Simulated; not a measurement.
Consider the substitution at a C–C bond: `CCC(O)(O)F` + HCl → `OC(O)(F)Cl` + `CC`.

Isolated molecules relaxed with PBE0-D4/def2-TZVP; ΔE leaves out vibrations. CCSD(T)/CBS adds triple-zeta CCSD(T) − MP2 to the extrapolated MP2 energy (def2 sets, frozen cores). This one scheme is used for every species. Functionals use def2-TZVPP. B3LYP here is the variant with VWN-RPA as its local correlation; programs differ in this. One conformer a species, not always the lowest.

Is it downhill or uphill in electronic energy at CCSD(T)/CBS, and by how much? (Best estimate.)

The program gave: Uphill: ΔE = +12.0 kcal/mol.

What do these levels give: B3LYP-D4, ωB97M-V, B2PLYP, MP2/def2-TZVPP, SCS-MP2/def2-TZVPP, CCSD/def2-TZVPP? (An estimate is asked.)

The program gave: B3LYP-D4 9.4, ωB97M-V 10.5, B2PLYP 9.8, MP2/def2-TZVPP 11.7, SCS-MP2/def2-TZVPP 11.5, CCSD/def2-TZVPP 12.6 kcal/mol.

Largest T1 diagnostic among the species: 0.011.

From PBE to PBE0 (25 % exact exchange), in def2-TZVPP and without D4, ΔE moves by +1.6 kcal/mol. The D4 term adds +1.0 kcal/mol with B3LYP and +0.7 kcal/mol with PBE0; it sums over pairs of atoms, weighted by their polarisabilities, and B3LYP, whose exchange is more repulsive, gets the larger term.

Wall times of runs on species here (2 to 8 atoms): B97M-V/def2-TZVPP single point (3 runs), 0.7 to 9 s each; PBE0-D4/def2-TZVP vibrational analysis (3 runs), 1.5 s to 1.9 min each. They ran on 2 threads of Arm Neoverse V1 (where recorded). Some hosts were shared with other jobs. The program was a development build.
